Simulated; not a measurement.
Method: B3LYP-D3(BJ)/def2-TZVP run with an electronic-structure code. The drawn structure, trimethylenemethane [CH2]C([CH2])=C, has a triplet ground state but was run here as a closed-shell singlet. In this run the bonds changed: the ring closed to methylenecyclopropane, C=C1CC1, to which the final energy, geometry and dipole belong. No frequencies were computed at this level; a stability line speaks of the orbitals, not of the geometry.

Input:
```yaml
crystal:
  periodic: [false, false, false]
  atoms:
    - { symbol: C, position_ang: [1.341734, 0.482896, 0.428546] }
    - { symbol: C, position_ang: [0.011866, 0.092363, -0.095527] }
    - { symbol: C, position_ang: [-0.299817, -1.333621, -0.364211] }
    - { symbol: C, position_ang: [-0.901552, 1.038685, -0.322742] }
    - { symbol: H, position_ang: [2.166481, 0.216699, -0.237959] }
    - { symbol: H, position_ang: [1.460867, 0.161382, 1.465792] }
    - { symbol: H, position_ang: [0.072465, -1.985842, 0.448234] }
    - { symbol: H, position_ang: [-1.365925, -1.520658, -0.513638] }
    - { symbol: H, position_ang: [-0.604816, 2.073053, -0.102269] }
    - { symbol: H, position_ang: [-1.881302, 0.775043, -0.706226] }
basis:
  gaussian: { orbitals: def2-tzvp }
hamiltonian:
  xc: b3lyp
  dispersion: d3bj
relax:
  max_steps: 150
```

Output:

```
Functional definition: B3LYP
984 factors; their error is unknown
mean field evaluation 1: about -4232.8873 eV, gradient 5.9e1 eV
mean field evaluation 2: about -4219.8752 eV, gradient 8.1e1 eV
mean field evaluation 4: about -4240.5471 eV, gradient 2.0e1 eV
mean field evaluation 8: about -4241.8605 eV, gradient 1.1e0 eV
mean field evaluation 16: about -4241.8426 eV, gradient 7.8e-4 eV
mean field -4241.84262196 eV, -155.8848411330 hartree, gradient 4.2e-5 eV, S^2 0.000000; 0 other end points of the search recorded, 0 dependent functions left out
reference -4241.84287095 eV, -155.8848502831 hartree; 15, 15 occupied and 145, 145 virtual orbitals, 984 factors
relax step   1: F+E_penalty+E_count = -4242.15495350 eV  Δ(F+E_penalty+E_count) = +0.000e0 eV  max|allowed force component| = 3.312e0 eV/Å  Δτ_max = 0.0000 Å  (34 SCF iters, accepted)
these checks for a lower state are left out or cut short: starts, cluster_reference, orbital_swaps, neighbouring_geometries, increment
984 factors; their error is unknown
mean field -4242.77417715 eV, -155.9190751545 hartree, gradient 8.3e-6 eV, S^2 0.000000; 0 other end points of the search recorded, 0 dependent functions left out
reference -4242.77443024 eV, -155.9190844556 hartree; 15, 15 occupied and 145, 145 virtual orbitals, 984 factors
relax step   2: F+E_penalty+E_count = -4243.08330123 eV  Δ(F+E_penalty+E_count) = -9.283e-1 eV  max|allowed force component| = 1.841e0 eV/Å  Δτ_max = 0.1946 Å  (40 SCF iters, accepted)
these checks for a lower state are left out or cut short: starts, cluster_reference, orbital_swaps, neighbouring_geometries, increment
984 factors; their error is unknown
mean field evaluation 32: about -4242.7273 eV, gradient 1.1e1 eV
mean field -4243.11510732 eV, -155.9316041074 hartree, gradient 8.8e-6 eV, S^2 0.000000; 0 other end points of the search recorded, 0 dependent functions left out
reference -4243.11535841 eV, -155.9316133348 hartree; 15, 15 occupied and 145, 145 virtual orbitals, 984 factors
relax step   3: F+E_penalty+E_count = -4243.42385853 eV  Δ(F+E_penalty+E_count) = -3.406e-1 eV  max|allowed force component| = 1.862e0 eV/Å  Δτ_max = 0.1987 Å  (40 SCF iters, accepted)
these checks for a lower state are left out or cut short: starts, cluster_reference, orbital_swaps, neighbouring_geometries, increment
984 factors; their error is unknown
mean field -4243.38086748 eV, -155.9413706129 hartree, gradient 2.5e-5 eV, S^2 0.000000; 0 other end points of the search recorded, 0 dependent functions left out
reference -4243.38112186 eV, -155.9413799614 hartree; 15, 15 occupied and 145, 145 virtual orbitals, 984 factors
relax step   4: F+E_penalty+E_count = -4243.69134491 eV  Δ(F+E_penalty+E_count) = -2.675e-1 eV  max|allowed force component| = 1.117e0 eV/Å  Δτ_max = 0.2000 Å  (35 SCF iters, accepted)
these checks for a lower state are left out or cut short: starts, cluster_reference, orbital_swaps, neighbouring_geometries, increment
984 factors; their error is unknown
mean field -4243.69606819 eV, -155.9529540253 hartree, gradient 1.1e-5 eV, S^2 0.000000; 0 other end points of the search recorded, 0 dependent functions left out
reference -4243.69632456 eV, -155.9529634470 hartree; 15, 15 occupied and 145, 145 virtual orbitals, 984 factors
relax step   5: F+E_penalty+E_count = -4244.00597670 eV  Δ(F+E_penalty+E_count) = -3.146e-1 eV  max|allowed force component| = 1.521e0 eV/Å  Δτ_max = 0.1998 Å  (40 SCF iters, accepted)
these checks for a lower state are left out or cut short: starts, cluster_reference, orbital_swaps, neighbouring_geometries, increment
984 factors; their error is unknown
mean field evaluation 64: about -4244.0921 eV, gradient 1.8e-5 eV
mean field -4244.09208364 eV, -155.9675073249 hartree, gradient 1.8e-5 eV, S^2 0.000000; 0 other end points of the search recorded, 0 dependent functions left out
reference -4244.09233876 eV, -155.9675167002 hartree; 15, 15 occupied and 145, 145 virtual orbitals, 984 factors
relax step   6: F+E_penalty+E_count = -4244.39666210 eV  Δ(F+E_penalty+E_count) = -3.907e-1 eV  max|allowed force component| = 1.602e0 eV/Å  Δτ_max = 0.1925 Å  (37 SCF iters, accepted)
these checks for a lower state are left out or cut short: starts, cluster_reference, orbital_swaps, neighbouring_geometries, increment
984 factors; their error is unknown
mean field -4244.58410816 eV, -155.9855888925 hartree, gradient 2.2e-5 eV, S^2 0.000000; 0 other end points of the search recorded, 0 dependent functions left out
reference -4244.58436028 eV, -155.9855981577 hartree; 15, 15 occupied and 145, 145 virtual orbitals, 984 factors
relax step   7: F+E_penalty+E_count = -4244.87461211 eV  Δ(F+E_penalty+E_count) = -4.780e-1 eV  max|allowed force component| = 1.661e0 eV/Å  Δτ_max = 0.1929 Å  (37 SCF iters, accepted)
these checks for a lower state are left out or cut short: starts, cluster_reference, orbital_swaps, neighbouring_geometries, increment
984 factors; their error is unknown
mean field -4245.26075581 eV, -156.0104552349 hartree, gradient 5.5e-6 eV, S^2 0.000000; 0 other end points of the search recorded, 0 dependent functions left out
reference -4245.26100704 eV, -156.0104644675 hartree; 15, 15 occupied and 145, 145 virtual orbitals, 984 factors
relax step   8: F+E_penalty+E_count = -4245.54827513 eV  Δ(F+E_penalty+E_count) = -6.737e-1 eV  max|allowed force component| = 1.083e0 eV/Å  Δτ_max = 0.1955 Å  (36 SCF iters, accepted)
these checks for a lower state are left out or cut short: starts, cluster_reference, orbital_swaps, neighbouring_geometries, increment
984 factors; their error is unknown
mean field -4245.34418002 eV, -156.0135210181 hartree, gradient 8.0e-6 eV, S^2 0.000000; 0 other end points of the search recorded, 0 dependent functions left out
reference -4245.34443383 eV, -156.0135303456 hartree; 15, 15 occupied and 145, 145 virtual orbitals, 984 factors
relax step   9: F+E_penalty+E_count = -4245.62691075 eV  Δ(F+E_penalty+E_count) = -7.864e-2 eV  max|allowed force component| = 1.627e0 eV/Å  Δτ_max = 0.1953 Å  (37 SCF iters, accepted)
these checks for a lower state are left out or cut short: starts, cluster_reference, orbital_swaps, neighbouring_geometries, increment
984 factors; their error is unknown
mean field evaluation 96: about -4245.5074 eV, gradient 2.4e-5 eV
mean field -4245.50743572 eV, -156.0195205542 hartree, gradient 2.4e-5 eV, S^2 0.000000; 0 other end points of the search recorded, 0 dependent functions left out
reference -4245.50768590 eV, -156.0195297485 hartree; 15, 15 occupied and 145, 145 virtual orbitals, 984 factors
relax step  10: F+E_penalty+E_count = -4245.79137513 eV  Δ(F+E_penalty+E_count) = -1.645e-1 eV  max|allowed force component| = 1.517e0 eV/Å  Δτ_max = 0.1741 Å  (36 SCF iters, accepted)
these checks for a lower state are left out or cut short: starts, cluster_reference, orbital_swaps, neighbouring_geometries, increment
984 factors; their error is unknown
mean field -4245.61632334 eV, -156.0235221007 hartree, gradient 9.3e-6 eV, S^2 0.000000; 0 other end points of the search recorded, 0 dependent functions left out
reference -4245.61657669 eV, -156.0235314112 hartree; 15, 15 occupied and 145, 145 virtual orbitals, 984 factors
relax step  11: F+E_penalty+E_count = -4245.89885880 eV  Δ(F+E_penalty+E_count) = -1.075e-1 eV  max|allowed force component| = 6.881e-1 eV/Å  Δτ_max = 0.1999 Å  (31 SCF iters, accepted)
these checks for a lower state are left out or cut short: starts, cluster_reference, orbital_swaps, neighbouring_geometries, increment
984 factors; their error is unknown
mean field -4245.63538014 eV, -156.0242224250 hartree, gradient 2.5e-5 eV, S^2 0.000000; 0 other end points of the search recorded, 0 dependent functions left out
reference -4245.63563615 eV, -156.0242318332 hartree; 15, 15 occupied and 145, 145 virtual orbitals, 984 factors
relax step  12: F+E_penalty+E_count = -4245.91666879 eV  Δ(F+E_penalty+E_count) = -1.781e-2 eV  max|allowed force component| = 6.857e-1 eV/Å  Δτ_max = 0.1590 Å  (29 SCF iters, accepted)
these checks for a lower state are left out or cut short: starts, cluster_reference, orbital_swaps, neighbouring_geometries, increment
984 factors; their error is unknown
mean field -4245.67112277 eV, -156.0255359424 hartree, gradient 2.2e-5 eV, S^2 0.000000; 0 other end points of the search recorded, 0 dependent functions left out
reference -4245.67137658 eV, -156.0255452700 hartree; 15, 15 occupied and 145, 145 virtual orbitals, 984 factors
relax step  13: F+E_penalty+E_count = -4245.95349906 eV  Δ(F+E_penalty+E_count) = -3.683e-2 eV  max|allowed force component| = 8.466e-2 eV/Å  Δτ_max = 0.0723 Å  (31 SCF iters, accepted)
these checks for a lower state are left out or cut short: starts, cluster_reference, orbital_swaps, neighbouring_geometries, increment
984 factors; their error is unknown
mean field -4245.67151988 eV, -156.0255505359 hartree, gradient 2.2e-5 eV, S^2 0.000000; 0 other end points of the search recorded, 0 dependent functions left out
reference -4245.67177377 eV, -156.0255598662 hartree; 15, 15 occupied and 145, 145 virtual orbitals, 984 factors
relax step  14: F+E_penalty+E_count = -4245.95394362 eV  Δ(F+E_penalty+E_count) = -4.446e-4 eV  max|allowed force component| = 1.841e-2 eV/Å  Δτ_max = 0.0122 Å  (31 SCF iters, accepted)
these checks for a lower state are left out or cut short: starts, cluster_reference, orbital_swaps, neighbouring_geometries, increment
984 factors; their error is unknown
mean field evaluation 128: about -4245.6716 eV, gradient 3.3e-4 eV
mean field -4245.67156391 eV, -156.0255521542 hartree, gradient 2.2e-5 eV, S^2 0.000000; 0 other end points of the search recorded, 0 dependent functions left out
reference -4245.67181784 eV, -156.0255614860 hartree; 15, 15 occupied and 145, 145 virtual orbitals, 984 factors
relax step  15: F+E_penalty+E_count = -4245.95397788 eV  Δ(F+E_penalty+E_count) = -3.426e-5 eV  max|allowed force component| = 1.984e-3 eV/Å  Δτ_max = 0.0031 Å  (32 SCF iters, accepted)
984 factors; their error is unknown
mean field -4245.67156391 eV, -156.0255521542 hartree, gradient 2.2e-5 eV, S^2 0.000000; 1 other end points of the search recorded, 0 dependent functions left out
reference -4245.67181784 eV, -156.0255614860 hartree; 15, 15 occupied and 145, 145 virtual orbitals, 984 factors
Total energy: -4245.95423181 eV, -156.0359400079 hartree
Atom 0 at     1.132592    -0.166861     0.247844 Å, force     0.000043     0.001107    -0.000781 eV/Å
Atom 1 at    -0.229739     0.272498    -0.048589 Å, force    -0.000165     0.001984    -0.001216 eV/Å
Atom 2 at    -0.002781    -1.170915    -0.007661 Å, force     0.000115    -0.001332    -0.000127 eV/Å
Atom 3 at    -1.070687     1.268104    -0.227808 Å, force    -0.000099    -0.001704     0.001898 eV/Å
Atom 4 at     1.893931    -0.060908    -0.516636 Å, force    -0.001817    -0.001006     0.000153 eV/Å
Atom 5 at     1.502493    -0.072195     1.262438 Å, force     0.000451    -0.000595     0.000375 eV/Å
Atom 6 at    -0.376868    -1.734824     0.839252 Å, force     0.000212    -0.000141     0.000365 eV/Å
Atom 7 at     0.013099    -1.723554    -0.940165 Å, force     0.001694    -0.000266     0.000440 eV/Å
Atom 8 at    -0.747702     2.299542    -0.150943 Å, force     0.000623     0.000738     0.000073 eV/Å
Atom 9 at    -2.114337     1.089113    -0.457733 Å, force    -0.001056     0.001213    -0.001179 eV/Å
Dipole moment:     0.059326    -0.070321     0.012615 e Å
```

Cost: very roughly 50 core-seconds.
